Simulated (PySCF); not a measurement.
Computed with PBE-D3(BJ)/def2-TZVP // PBE0-D3(BJ)/def2-SVP in PySCF 2.14.0. Gas-phase values, no solvent. 

Reference species (SMILES): `S` (neutral, multiplicity 1).

```yaml
dipole_moment: 1.13 D
LUMO: -0.48 eV
```

Changed species: `c1ccncc1` (free base pyridine; the reference has free base H2S).

**Question.** Predict the effect on the dipole moment and LUMO.

**Answer.** the dipole moment increases by 1.02 D, to 2.15 D; the LUMO drops by 1.30 eV, to -1.78 eV.
